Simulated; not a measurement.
The C1–Cl2 bond of CH3Cl (SMILES CCl) is stretched (multiplicity 1, the rest rigid).
Geometry at rest (charge 0, multiplicity 1):
```xyz
5

C     -1.1320    -0.0580    -0.0264
Cl     0.6595     0.0338     0.0154
H     -1.4222    -0.7002    -0.8524
H     -1.4752    -0.4716     0.9171
H     -1.5225     0.9452    -0.1677
```

Correlated levels freeze the cores.

Programs: an electronic-structure code with Gaussian orbitals. Values without a source in brackets are computed.

FIC-MRCISD+Q on CASSCF(6,4)/cc-pV(T+d)Z, total energies (hartree):

```csv
R (Å),CASSCF,MRCISD,weight c² of the reference
1.794,-499.166692,-499.519944,0.89600
3.140,-499.058491,-499.396773,0.89484
5.742,-499.045408,-499.380853,0.89586
```

Add the Davidson correction (E_MRCISD − E_CASSCF)(1 − c²)/c² and give the energies above the first point at the three levels.


Corrections (hartree): -0.041005, -0.039754, -0.038996. Above the first point (kcal/mol):
- R = 3.140 Å: CASSCF 67.9, MRCISD 77.3, with the correction 78.1
- R = 5.742 Å: CASSCF 76.1, MRCISD 87.3, with the correction 88.5

Doubts at one or more of the structures used: active orbitals that take no part (FIC-MRCISD+Q on CASSCF(6,4)/cc-pV(T+d)Z).
